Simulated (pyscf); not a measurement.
# Addition across a multiple bond or ene-type step: O=Mo(=O)(OH)–Cl (SMILES [O]=[Mo](=[O])([OH])[Cl]) + H₂ (SMILES [H][H]) → HO–Mo(OH)(OH)–Cl (SMILES [OH][Mo]([OH])([OH])[Cl]) [singlet]

Gas phase, singlet surface, charge 0. Bonds broken: H7–H8. Bonds formed: O1–H7, O3–H8. Single points on ωB97X-D3(BJ)/def2-SVP structures (PySCF, gas phase).

Transition state (Å):

```xyz
8

O      0.7379     0.4163     0.1940
Mo    -0.9405    -0.0515     0.1229
O     -0.5242    -1.0763    -1.2255
O     -1.9789     1.3603    -0.4371
Cl    -1.5452    -1.2666     1.9399
H     -1.8842     1.9791    -1.1720
H      1.2887    -0.2395    -0.7606
H      0.7352    -0.8940    -1.3830
```

One imaginary mode, 1965i cm⁻¹; descent along it reached the two sides named, in the forms told below.

```json
[
 {"bond": "H7–H8", "change": "breaks", "reactant side (Å)": "0.760", "saddle": "1.059", "product side": "1.945"},
 {"bond": "O1–H7", "change": "forms", "reactant side (Å)": "2.7", "saddle": "1.283", "product side": "0.977"},
 {"bond": "O3–H8", "change": "forms", "reactant side (Å)": "2.8", "saddle": "1.282", "product side": "0.977"}
]
```

Electronic energies relative to the separated reactants (kcal/mol):

```json
[
 {"level": "ωB97X-D3(BJ)/def2-TZVP", "barrier": "51.8", "reaction energy": "+15.6", "reverse barrier": "36.2"},
 {"level": "PBE/def2-TZVP", "barrier": "42.0", "reaction energy": "+32.5", "reverse barrier": "9.5"},
 {"level": "r²SCAN/def2-TZVP", "barrier": "45.8", "reaction energy": "+30.2", "reverse barrier": "15.6"},
 {"level": "B3LYP-D3(BJ)/def2-TZVP", "barrier": "47.0", "reaction energy": "+20.5", "reverse barrier": "26.5"},
 {"level": "PBE0-D3(BJ)/def2-TZVP", "barrier": "44.8", "reaction energy": "+18.3", "reverse barrier": "26.6"},
 {"level": "M06-2X/def2-TZVP", "barrier": "48.5", "reaction energy": "+8.5", "reverse barrier": "40.0"},
 {"level": "ωB97M-D3(BJ)/def2-TZVP", "barrier": "49.9", "reaction energy": "+12.5", "reverse barrier": "37.4"},
 {"level": "HF/def2-TZVP", "barrier": "62.8", "reaction energy": "-22.9", "reverse barrier": "85.7"}
]
```

With ωB97M-D3(BJ)/def2-TZVP energies and thermal terms (ideal gas, 1 atm, RRHO with modes under 100 cm⁻¹ raised to 100, one conformer, R ln 2 for chiral ones without a mode under 150 cm⁻¹), in kcal/mol:

```tsv
T (K)	ΔH‡	ΔG‡	ΔH	ΔG
298	50.2	59.6	+17.9	+25.4
600	49.2	69.7	+18.0	+33.1
900	49.0	80.0	+18.3	+40.5
1200	49.3	90.3	+18.7	+47.9
```

On the product side the descent ends in a point that may be a rotor saddle (no frequency run), 5.1 kcal/mol over the lowest structure found (used for the reaction energies; it keeps a small imaginary mode, 27i cm⁻¹, so it is not a strict minimum and its free energy is rough) and 31.1 kcal/mol under the saddle at ωB97X-D3(BJ)/def2-TZVP. The same reactants have a lower saddle, for a hydrogen exchange that gives back O=Mo(=O)(OH)–Cl + H₂ (barrier +33.6 kcal/mol at ωB97M-D3(BJ)/def2-TZVP, against +49.9 kcal/mol here). The other spin state of HO–Mo(OH)(OH)–Cl [singlet] is not in these data. This is the saddle that the search found; another between the same sides may lie lower. The restricted singlet of the product is unstable towards spin polarisation, as is usual where a triplet lies low; its energy, and so the reaction energies and reverse barriers, are less safe. The saddle's restricted solution is stable. Elements past Kr carry the def2 core potentials, without spin-orbit coupling.
